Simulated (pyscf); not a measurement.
ammonia (NH₃) + H₂N–GaH–NH₂ -> H₂N–Ga(NH₂)–NH₂ + hydrogen (H₂) (four-centre exchange; singlet surface; H–N, Ga–H broken, Ga–N, H–H formed). PySCF, gas phase, ωB97X-D3(BJ)/def2-SVP geometries. Energies in kcal/mol from the separated reactants.

```csv
level,barrier,reaction energy
ωB97X-D3(BJ)/def2-TZVP,?,-1.6
PBE/def2-TZVP,?,?
PBE0-D3(BJ)/def2-TZVP,22.4,+0.3
M06-2X/def2-TZVP,22.3,-4.6
ωB97M-D3(BJ)/def2-TZVP,26.0,+0.3
HF/def2-TZVP,38.9,+1.4
```

### Question
What belongs in the gaps?

### Answer

- ωB97X-D3(BJ)/def2-TZVP, barrier: 24.3
- PBE/def2-TZVP, barrier: 21.9
- PBE/def2-TZVP, reaction energy: +1.2

The functionals in the table span 4.2 kcal/mol in this barrier, from PBE to ωB97M-D3(BJ)/def2-TZVP. On the reactant side the descent ends in an adduct with a Ga–N contact, 17.9 kcal/mol under the separated species and 42.2 kcal/mol under the saddle at ωB97X-D3(BJ)/def2-TZVP. What is counted as formed (Ga–N) is already present as a longer contact in the reactant adduct; forming that adduct is a step of its own. At the saddle there is also a short Ga–H contact that neither side keeps. This is the saddle that the search found; another between the same sides may lie lower. Elements up to Kr have no core potential and no relativistic terms here.
